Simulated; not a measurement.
**What a trial cell of Sc2Os relaxes into**

All numbers below come from an electronic-structure code, DFT PBE, scalar-relativistic, plane waves, PAW. Cutoff 420 eV, Γ-centred k mesh, Gaussian smearing, no spin polarisation in the final step.

Sc2Os was placed on the anatase structure type (I4_1/amd, No. 141), with Os in place of Ti, Sc in place of O, at a guessed volume.

```
CELL_PARAMETERS angstrom
-2.20987 2.20987 5.55475
2.20987 -2.20987 5.55475
2.20987 2.20987 -5.55475
ATOMIC_POSITIONS crystal
Sc 0.20660 0.20660 0.00000
Sc 0.95660 0.45660 0.50000
Sc 0.54340 0.04340 0.50000
Sc 0.79340 0.79340 0.00000
Os 0.00000 0.00000 0.00000
Os 0.75000 0.25000 0.50000
```

Cell and atoms relax at zero pressure; the relaxation can't lower the symmetry of the start. After a coarse first stage the cell is made exact in the group found at 0.06 Å.

The zero of energy is the elements' standard structures at the same level; no fitted shifts are applied.

**Question.** Describe the relaxed structure.

**Answer.** It keeps I4_1/amd (No. 141). The result has the anatase structure. Conventional cell: a = 5.191 Å, c = 10.255 Å. Around Sc lie 3 Os at 2.60–2.61 Å; around Os lie 6 Sc at 2.60–2.61 Å.

Space group I4_1/amd:1 (No. 141). a = 5.191 Å, b = 5.191 Å, c = 10.255 Å, α = 90.00°, β = 90.00°, γ = 90.00°
```
atom site symmetry x y z
  Sc    8e      2mm.  0.0000  0.0000  0.2544
  Os    4a      -4m2  0.0000  0.0000  0.0000
```

**Question.** What are its volume, energy, density and gap?

**Answer.** The volume per atom is 23.03 Å³ and the density is 6.73 g/cm³. The energy over the elements is 0.04 eV/atom and the gap on the 10×10×10 mesh is 0 eV (a metal).

The final run used a 10×10×10 mesh on its 6-atom cell and 0.10 eV smearing. The k mesh leaves about 4 meV/atom of noise in metals. Spin–orbit coupling is left out. A structure relaxed within its symmetry needn't be a true minimum.

Cost: 4 runs of about 4.9 core-minutes in all, on Intel Xeon 6975P-C (Granite Rapids) (shared hosts).